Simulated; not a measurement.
in.yaml

```yaml
crystal:
  periodic: [false, false, false]
  atoms:
    - {symbol: Br, position_ang: [-2.144359, 0.369878, 0.000000]}
    - {symbol: H, position_ang: [-0.377359, 0.369878, 0.000000]}
    - {symbol: Si, position_ang: [1.062641, 0.369878, 0.000000]}
    - {symbol: H, position_ang: [1.459076, -1.109635, 0.000000]}
basis:
  gaussian: {orbitals: def2-SVP}
magnetization: {spin_polarized: false, initial_magnetization: 1}
hamiltonian: {xc: hf}
output: {orbitals: {seedname: orbitals}}
```

```sh
$ dft run in.yaml --threads 1 --pin off --events-out ev --progress --plain --max-ram 2393MiB
```

Output:

```
580 factors; integrals over basis functions are off by at most 1.8e-3 eV
mean field evaluation 1: about -77876.6989 eV, gradient 1.5e1 eV
mean field evaluation 2: about -77876.7036 eV, gradient 1.5e1 eV
mean field evaluation 4: about -77878.1785 eV, gradient 2.3e0 eV
mean field evaluation 8: about -77878.3626 eV, gradient 7.1e-1 eV
mean field evaluation 16: about -77874.4555 eV, gradient 1.8e1 eV
mean field evaluation 32: about -77876.3788 eV, gradient 5.9e0 eV
mean field evaluation 64: about -77864.4765 eV, gradient 1.4e1 eV
mean field -77878.37572384 eV, -2861.9775199923 hartree, gradient 1.3e-5 eV, S^2 0.750000; 1 other end points of the search recorded, 0 dependent functions left out
reference -77878.37572384 eV, -2861.9775199923 hartree; 26, 25 occupied and 34, 35 virtual orbitals, 580 factors
Total energy: -77878.37572384 eV, -2861.9775199923 hartree
```

Ran on 1 thread of Arm Neoverse V2, shared host: 1.2 s wall, 0.11 GiB peak host memory.
